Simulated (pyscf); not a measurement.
# Substitution at C: `[CH3][Br]` + `[Cl]` [doublet] -> `[CH3][Cl]` + `[Br]` [doublet]

Gas phase, doublet surface, charge 0. Bonds broken: C1–Br2. Bonds formed: C1–Cl6. Single points on ωB97X-D3(BJ)/def2-SVP structures (PySCF, gas phase). MP2 and CC: frozen core, UHF for open shells. ΔMP2 is the change of the MP2 total energy from the triple- to the quadruple-zeta basis.

Transition state (Å):

```xyz
6

C      0.4173    -0.1126    -0.1336
Br     1.9331     0.0112    -1.8117
H      0.9355     0.6677     0.4233
H     -0.3922     0.1505    -0.8141
H      0.6618    -1.1600     0.0420
Cl    -1.0532    -0.2316     1.4938
```

One imaginary mode, 921i cm⁻¹; descent along it reached the two sides named.

```csv
bond,change,reactant side (Å),saddle,product side
C1–Br2,breaks,1.927,2.265,3.7
C1–Cl6,forms,3.2,2.197,1.778
```

Electronic energies relative to the separated reactants (kcal/mol):

```csv
level,barrier,reaction energy,reverse barrier
ωB97X-D3(BJ)/def2-TZVP,17.2,-11.1,28.3
PBE/def2-TZVP,5.9,-11.3,17.2
r²SCAN/def2-TZVP,8.7,-10.6,19.3
B3LYP-D3(BJ)/def2-TZVP,10.3,-10.6,20.9
PBE0-D3(BJ)/def2-TZVP,11.8,-11.0,22.9
M06-2X/def2-TZVP,15.1,-13.8,28.9
ωB97M-D3(BJ)/def2-TZVP,16.1,-13.1,29.2
HF/def2-TZVP,31.0,-9.9,40.9
MP2/def2-QZVPP,22.8,-10.2,32.9
CCSD/def2-TZVPP,21.4,-9.4,30.9
CCSD(T)/def2-TZVPP,18.4,-9.4,27.9
CCSD(T)/def2-TZVPP + ΔMP2(QZVPP),18.0,-9.6,27.6
```

With CCSD(T)/def2-TZVPP + ΔMP2(QZVPP) energies and thermal terms (ideal gas, 1 atm, RRHO with modes under 100 cm⁻¹ raised to 100, one conformer, R ln 2 for rigid chiral ones), in kcal/mol:

```json
[
 {"T (K)": "298", "ΔH‡": "17.0", "ΔG‡": "23.7", "ΔH": "-9.3", "ΔG": "-9.3"},
 {"T (K)": "600", "ΔH‡": "17.0", "ΔG‡": "30.4", "ΔH": "-9.4", "ΔG": "-9.1"},
 {"T (K)": "900", "ΔH‡": "16.9", "ΔG‡": "37.1", "ΔH": "-9.5", "ΔG": "-8.9"},
 {"T (K)": "1200", "ΔH‡": "16.6", "ΔG‡": "43.9", "ΔH": "-9.6", "ΔG": "-8.7"}
]
```

Abstraction by the radical was not located in this set and often lies lower. One saddle was located; it need not be the lowest between these sides. The angle at the attacked C is 180°. The CCSD(T) − MP2 part came from the unnamed code, without density fitting, on the same reference. A UHF reference is spin-contaminated (<S²> up to 0.95), which harms MP2 most. The frozen core leaves the outer d or s,p core shells of the metals and heavy elements correlated in the MP2 and CC values, and def2-TZVPP describes them poorly, which can shift differences by a few kcal/mol. Left out: orbital degeneracy and the spin-orbit lowering of Br, Cl, which is large for Br, Se, Te and I. Elements up to Kr have no core potential and no relativistic terms here.
